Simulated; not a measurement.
Species: C3H3, charge 0, doublet. C3H3 (SMILES C#C[CH2], doublet).
B3LYP-D3(BJ)/def2-TZVP minimum from the program:
```xyz
6

C     -0.0011     0.0113     0.1144
C     -0.0126     0.1308     1.3291
C      0.0118    -0.1223    -1.2430
H     -0.0226     0.2347     2.3859
H      0.9454    -0.1572    -1.7878
H     -0.9114    -0.1960    -1.8016
```
Charge 0, spin multiplicity 2.

Quantity: atomisation energy (electronic, to ground-state atoms), in kJ/mol. Radicals and triplets start from unrestricted determinants; spin-orbit coupling is neglected. CBS(X,Y): correlation extrapolated as X^-3, Hartree-Fock from the larger set (Q,5: extrapolated as (X+1)exp(-9√X)). A bracket is a step between two methods taken in the basis named. The functionals are non-relativistic, so their differences from the composite level include scalar relativity. Double hybrids freeze cores in their MP2 part. '+ core + X2C': CCSD(T) terms for core correlation (cc-pwCVTZ) and scalar relativity (cc-pVTZ-DK). For partners of very few electrons the exact lower level stands in for a higher one. The UHF reference of C3H3 (C#C[CH2], doublet) is spin-contaminated (<S^2> up to 0.21 over the pure value in the sets run).

CCSD(T)/CBS(cc-pVQZ,cc-pV5Z) + [CCSDT(Q) - CCSD(T)]/cc-pVDZ + core + X2C gives 2535.7 kJ/mol.

Question: What does PBE/def2-TZVPD give here, and how do the other levels compare?

Answer: PBE gives 2626.6 kJ/mol, 90.9 kJ/mol above it. Differences of the others: B3LYP/def2-TZVPD 4.9; PBE0/def2-TZVPD 30.9; wB97M-V/def2-TZVPD 0.4; B2PLYP/def2-TZVPD -16.7; CCSD(T)/CBS(cc-pVQZ,cc-pV5Z) + core + X2C -4.3 kJ/mol.
